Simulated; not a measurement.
Input file for the program: R-r2SCAN/def2-TZVPPD on CH2O (SMILES C=O). Files ending in .json are basis or fitting sets from the Basis Set Exchange.

Input:
```yaml
crystal:
  periodic: [false, false, false]
  atoms:
    - {symbol: C, position_ang: [0.39168889, -0.27633508, -0.19057550]}
    - {symbol: O, position_ang: [0.82725571, 0.51951869, 0.59446591]}
    - {symbol: H, position_ang: [-0.25214035, -1.11790492, 0.12813184]}
    - {symbol: H, position_ang: [0.61155921, -0.20924052, -1.27282901]}
basis:
  gaussian:
    orbitals: def2-TZVPPD.json
hamiltonian:
  xc: {name: r2SCAN}
scf: {lower_state_search: off}
```

The head of its log:

```
Functional definition: r2SCAN
[...]
these checks for a lower state are left out or cut short: stability, starts, cluster_reference, orbital_swaps, neighbouring_geometries, increment
integrals: 0.02 GiB planned
476 factors; their error is unknown
mean field: 0.25 GiB planned
mean field evaluation 1: about -3112.0055 eV, gradient 4.3e1 eV
mean field evaluation 2: about -3102.9421 eV, gradient 8.1e1 eV
```

Task: What total energy does the run end on?

Result: -114.4871 hartree.
